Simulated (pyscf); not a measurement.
HC≡C–CH=O (SMILES C#CC=O) → C₃H₂O (SMILES O=c1cc1) (rearrangement; singlet surface; C–H broken, C–C, C–H formed). Optimised with ωB97X-D3(BJ)/def2-SVP in PySCF. Correlated levels are frozen-core, on RHF or UHF. ΔMP2 is the change of the MP2 total energy from the triple- to the quadruple-zeta basis. Energies in kJ/mol from the reactant's lowest minimum found.

| level | barrier | reaction energy |
|---|---|---|
| ωB97X-D3(BJ)/def2-TZVP | 276.1 | +0.8 |
| B3LYP-D3(BJ)/def2-TZVP | … | +18.3 |
| PBE0-D3(BJ)/def2-TZVP | 250.3 | -8.6 |
| M06-2X/def2-TZVP | 276.7 | +2.4 |
| HF/def2-TZVP | 307.4 | +19.7 |
| CCSD/def2-TZVPP | 298.5 | +28.1 |
| CCSD(T)/def2-TZVPP + ΔMP2(QZVPP) | … | … |

Problem. Fill in the missing entries.

Solution. 
- B3LYP-D3(BJ)/def2-TZVP, barrier: 256.0
- CCSD(T)/def2-TZVPP + ΔMP2(QZVPP), barrier: 286.6
- CCSD(T)/def2-TZVPP + ΔMP2(QZVPP), reaction energy: +26.7

One saddle was located; it need not be the lowest between these sides. The CCSD(T) − MP2 part came from the unnamed code, without density fitting, on the same reference.
